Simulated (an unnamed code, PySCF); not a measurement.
Dimer: HCl (SMILES Cl) (first 2 atoms) with HCl (SMILES Cl); geometry from B3LYP-D3(BJ)/def2-TZVP, rigid monomers moved along the line of their centres of mass till Cl1···H4 is 3.48 Å.
(charge 0, multiplicity 1):
```xyz
4

Cl    -0.163     0.379    -0.102
H      0.964    -0.229    -0.196
Cl     0.513     0.078     4.585
H      0.140     0.263     3.366
```

Counterpoise-corrected where a basis set is named; no monomer relaxation.

Cores are frozen in the correlated methods.

Run with the unnamed code (Gaussian orbitals); PySCF for the dispersion terms. Each number belongs to the level named beside it.

Task: Predict the interaction energy from PBE0-D3(BJ)/def2-TZVPPD.

Result: -1.0 kcal/mol

The unnamed code is an electronic-structure program.
